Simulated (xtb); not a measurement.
# CH5OSi− (SMILES CO[SiH2-]): GFN2-xTB

Aim: the energy change on altering one bond length of CH5OSi− at GFN2-xTB, from 2 runs. 

The calculation is run with xtb 6.7.1.

3 further runs of the same task are left out: 1 for a known fault of the program, 2 that didn't finish.

## Step 1: The structure to begin with

CH5OSi−: 8 atoms, total charge -1, spin state singlet. SMILES: `CO[SiH2-]`. The shape is that of a GFN2-xTB optimisation. This is one conformer, not always the lowest.

Bond lengths: C1–O2 1.342 Å, O2–Si3 1.753 Å, C1–H4 1.110 Å, C1–H5 1.109 Å, C1–H6 1.105 Å, Si3–H7 1.526 Å, Si3–H8 1.497 Å. Angles: C1–O2–Si3 113.7°, O2–C1–H4 112.5°, O2–C1–H5 112.8°, O2–C1–H6 110.5°, O2–Si3–H7 99.1°, O2–Si3–H8 94.0°, H4–C1–H5 105.9°, H4–C1–H6 107.6°, H5–C1–H6 107.3°, H7–Si3–H8 100.4°.

## Step 2: Energy and forces at GFN2-xTB

The input, xtb.inp:

```
$chrg -1
$spin 0
$end
```

The input, in.coord:

```
$coord angs
    -0.4971100     0.9567400    -0.2169700  C
    -0.5995200    -0.2119000     0.4345600  O
     0.4717700    -1.4562000    -0.1790600  Si
    -0.7574500     0.8670500    -1.2920300  H
     0.5288800     1.3760400    -0.1872600  H
    -1.1721300     1.7090500     0.2294700  H
     1.8075500    -0.8536300     0.2454300  H
     0.2180100    -2.3871400     0.9658700  H
$end
```

On the command line:

```bash
$ xtb --grad -I xtb.inp --json -- in.coord > in.out
```

The program printed:

```text
* xtb version 6.7.1
[...]
          :  # basis functions                  23          :
[...]
          :  # electrons                        20          :
[...]
          :  Hamiltonian                  GFN2-xTB          :
[...]
          :  net charge                         -1          :
          :  unpaired electrons                  0          :
[...]
   *** convergence criteria satisfied after 11 iterations ***
[...]
         ::                     SUMMARY                     ::
         :::::::::::::::::::::::::::::::::::::::::::::::::::::
         :: total energy             -10.628181011314 Eh    ::
         :: gradient norm              0.000771243307 Eh/a0 ::
         :: HOMO-LUMO gap              3.836280505097 eV    ::
         ::.................................................::
         :: SCC energy               -10.702063137159 Eh    ::
         :: -> isotropic ES            0.155624392641 Eh    ::
         :: -> anisotropic ES         -0.015088741585 Eh    ::
         :: -> anisotropic XC         -0.014786366064 Eh    ::
         :: -> dispersion             -0.005793787809 Eh    ::
         :: repulsion energy           0.073882125845 Eh    ::
         :: add. restraining           0.000000000000 Eh    ::
         :: total charge              -1.000000000000 e     ::
         :::::::::::::::::::::::::::::::::::::::::::::::::::::
[...]
        10        2.0000           -0.0622401              -1.6936 (HOMO)
        11                          0.0787406               2.1426 (LUMO)
[...]
     #   Z          covCN         q      C6AA      α(0)
     1   6 C        3.772     0.146    18.268     6.090
     2   8 O        1.616    -0.531    23.581     6.554
     3  14 Si       2.715     0.136   191.868    30.421
     4   1 H        0.922    -0.063     4.430     3.292
     5   1 H        0.922    -0.062     4.398     3.280
     6   1 H        0.922    -0.061     4.366     3.268
     7   1 H        0.894    -0.294    21.584     7.270
     8   1 H        0.907    -0.271    18.180     6.670
[...]
     #   Z sym  total        # sym  WBO       # sym  WBO       # sym  WBO
 ---------------------------------------------------------------------------
     1   6 C    3.986 --     2 O    1.108     5 H    0.975     4 H    0.973
                             6 H    0.969
     2   8 O    1.932 --     1 C    1.108     3 Si   0.716
     3  14 Si   2.410 --     8 H    0.871     7 H    0.859     2 O    0.716
     4   1 H    0.996 --     1 C    0.973
     5   1 H    0.996 --     1 C    0.975
     6   1 H    0.996 --     1 C    0.969
     7   1 H    0.914 --     3 Si   0.859
     8   1 H    0.926 --     3 Si   0.871
 ---------------------------------------------------------------------------
[...]
molecular dipole:
                 x           y           z       tot (Debye)
 q only:       -0.367       1.338      -1.023
   full:       -0.490       2.355      -0.018       6.114
molecular quadrupole (traceless):
[...]
          | TOTAL ENERGY              -10.628181011314 Eh   |
          | GRADIENT NORM               0.000771243307 Eh/α |
          | HOMO-LUMO GAP               3.836280505097 eV   |
           -------------------------------------------------
[...]
```

Standard error:

```text
normal termination of xtb
```

Run time: 0.044 s. Hardware: 1 thread of Intel Xeon Platinum 8488C (Sapphire Rapids), shared host.

## Step 3: The distorted shape

The input, in.coord:

```
$coord angs
    -1.3179300     0.6212880    -0.2407390  C
    -1.4203400    -0.5473520     0.4107910  O
    -0.3490500    -1.7916520    -0.2028290  Si
    -1.5782700     0.5315980    -1.3157990  H
     0.5288800     1.3760400    -0.1872600  H
    -1.9929500     1.3735980     0.2057010  H
     0.9867300    -1.1890820     0.2216610  H
    -0.6028100    -2.7225920     0.9421010  H
$end
```

On the command line:

```bash
$ xtb in.coord --chrg -1 --grad > in.out
```

The program printed:

```text
* xtb version 6.7.1
[...]
          :  # basis functions                  23          :
[...]
          :  # electrons                        20          :
[...]
          :  Hamiltonian                  GFN2-xTB          :
[...]
          :  net charge                         -1          :
          :  unpaired electrons                  0          :
[...]
   *** convergence criteria satisfied after 18 iterations ***
[...]
         ::                     SUMMARY                     ::
         :::::::::::::::::::::::::::::::::::::::::::::::::::::
         :: total energy             -10.548111380041 Eh    ::
         :: gradient norm              0.064387611970 Eh/a0 ::
         :: HOMO-LUMO gap              0.401494227009 eV    ::
         ::.................................................::
         :: SCC energy               -10.607135106968 Eh    ::
         :: -> isotropic ES            0.140890259041 Eh    ::
         :: -> anisotropic ES         -0.010485309364 Eh    ::
         :: -> anisotropic XC         -0.006870470426 Eh    ::
         :: -> dispersion             -0.008988135703 Eh    ::
         :: repulsion energy           0.059023726927 Eh    ::
         :: add. restraining           0.000000000000 Eh    ::
         :: total charge              -1.000000000000 e     ::
         :::::::::::::::::::::::::::::::::::::::::::::::::::::
[...]
        10        1.9992           -0.1020716              -2.7775 (HOMO)
        11        0.0008           -0.0873169              -2.3760 (LUMO)
[...]
     #   Z          covCN         q      C6AA      α(0)
     1   6 C        2.850     0.132    25.098     8.211
     2   8 O        1.616    -0.425    21.369     6.239
     3  14 Si       2.715     0.213   188.113    30.122
     4   1 H        0.922    -0.034     3.719     3.016
     5   1 H        0.000    -0.443   181.208    24.614
     6   1 H        0.922    -0.029     3.608     2.971
     7   1 H        0.894    -0.188     9.961     4.939
     8   1 H        0.907    -0.227    13.069     5.655
[...]
     #   Z sym  total        # sym  WBO       # sym  WBO       # sym  WBO
 ---------------------------------------------------------------------------
     1   6 C    3.947 --     2 O    1.261     4 H    0.985     6 H    0.971
                             5 H    0.533     3 Si   0.137
     2   8 O    2.198 --     1 C    1.261     3 Si   0.753     5 H    0.121
     3  14 Si   2.696 --     8 H    0.864     7 H    0.832     2 O    0.753
                             1 C    0.137     5 H    0.101
     4   1 H    0.999 --     1 C    0.985
     5   1 H    0.803 --     1 C    0.533     2 O    0.121     3 Si   0.101
     6   1 H    0.999 --     1 C    0.971
     7   1 H    0.965 --     3 Si   0.832
     8   1 H    0.949 --     3 Si   0.864
 ---------------------------------------------------------------------------
[...]
molecular dipole:
                 x           y           z       tot (Debye)
 q only:        0.346       0.203      -0.724
   full:        0.206       1.144      -0.050       2.958
molecular quadrupole (traceless):
[...]
          | TOTAL ENERGY              -10.548111380041 Eh   |
          | GRADIENT NORM               0.064387611970 Eh/α |
          | HOMO-LUMO GAP               0.401494227009 eV   |
           -------------------------------------------------
[...]
```

Standard error:

```text
normal termination of xtb
```

Wall time 0.044 s (1 thread of Intel Xeon Platinum 8488C (Sapphire Rapids), shared host).

## Step 4: What came out

Level: GFN2-xTB.

```
                                                         quantity          value
                                        first shape: total energy   -10.62818 Eh
                                         first shape: HOMO energy       -1.69 eV
                                         first shape: LUMO energy        2.14 eV
                                       first shape: HOMO–LUMO gap        3.84 eV
                                   first shape: dispersion energy  -15.21 kJ/mol
                            first shape: largest force on an atom     0.027 eV/Å
                      first shape: mean polarisability (D4 model)     66.8 bohr³
                                    distorted shape: total energy   -10.54811 Eh
                                     distorted shape: HOMO energy       -2.78 eV
                                     distorted shape: LUMO energy       -2.38 eV
                                   distorted shape: HOMO–LUMO gap        0.40 eV
                               distorted shape: dispersion energy  -23.60 kJ/mol
                        distorted shape: largest force on an atom     1.875 eV/Å
                  distorted shape: mean polarisability (D4 model)     85.8 bohr³
energy change with the C1–H5 bond stretched from 1.109 to 1.996 Å       2.179 eV
```

With the C1–H5 bond stretched from 1.109 to 1.996 Å the energy rises by 2.18 eV (210 kJ/mol). Mulliken charges (distorted shape) run from -0.44 on H5 to +0.21 on Si3.
